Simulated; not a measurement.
Input for the program: R-CCSD(T)/aug-cc-pVQZ on CH4 (SMILES C).

Input:
```yaml
crystal:
  periodic: [false, false, false]
  atoms:
    - {symbol: C, position_ang: [0.00378860, -0.05332310, 0.07245600]}
    - {symbol: H, position_ang: [0.09211875, -0.01137116, -1.01206274]}
    - {symbol: H, position_ang: [-1.04859502, -0.11948608, 0.34600015]}
    - {symbol: H, position_ang: [0.52965188, -0.93188648, 0.44388972]}
    - {symbol: H, position_ang: [0.43876912, 0.84734216, 0.50382329]}
basis:
  gaussian:
    orbitals: aug-cc-pVQZ
magnetization: {spin_polarized: false}
correlation: {method: ccsd_t, electrons: outside_noble_gas}
scf: {lower_state_search: off}
```

Program output:

```
WARN dft: RAYON_NUM_THREADS=1 ignored (pool sized by the plan → 1); use --threads N
Functional definition: HF
these checks for a lower state are left out or cut short: stability, starts, cluster_reference, orbital_swaps, neighbouring_geometries, increment
integrals: 1.90 GiB planned
1535 factors; integrals over basis functions are off by at most 6.5e-4 eV
mean field: 0.84 GiB planned
mean field evaluation 1: about -1092.8821 eV, gradient 2.5e1 eV
mean field evaluation 2: about -1092.8819 eV, gradient 2.5e1 eV
mean field evaluation 4: about -1094.3256 eV, gradient 1.6e0 eV
mean field evaluation 8: about -1094.3381 eV, gradient 2.4e-4 eV
mean field -1094.33814377 eV, -40.2161850145 hartree, gradient 8.6e-7 eV, S^2 0.000000; 0 other end points of the search recorded, 0 dependent functions left out
1 core orbitals not correlated
reference -1094.33814377 eV, -40.2161850145 hartree; 4, 4 occupied and 259, 259 virtual orbitals, 1535 factors
second order -5.74597644 eV of doubles, -0.00000000 eV of singles
coupled cluster: 2.06 GiB planned
cycle   1  -6.05014713 eV  change   -3.0e-1 eV  update   4.4e-2
cycle   2  -6.20026465 eV  change   -1.5e-1 eV  update   1.3e-2
cycle   3  -6.21881327 eV  change   -1.9e-2 eV  update   4.0e-3
cycle   4  -6.21819767 eV  change    6.2e-4 eV  update   8.5e-4
cycle   5  -6.21835925 eV  change   -1.6e-4 eV  update   2.0e-4
cycle   6  -6.21836877 eV  change   -9.5e-6 eV  update   5.9e-5
cycle   7  -6.21835659 eV  change    1.2e-5 eV  update   1.3e-5
cycle   8  -6.21836421 eV  change   -7.6e-6 eV  update   3.4e-6
perturbative correction -0.19091162 eV, -0.0070158728 hartree
Total energy: -1100.74741960 eV, -40.4517215571 hartree
Checks for a lower state left out: stability, starts, cluster_reference, orbital_swaps, neighbouring_geometries, increment
```

The calculation finished and met its thresholds.

Cost: around 10 core-minutes (rough).
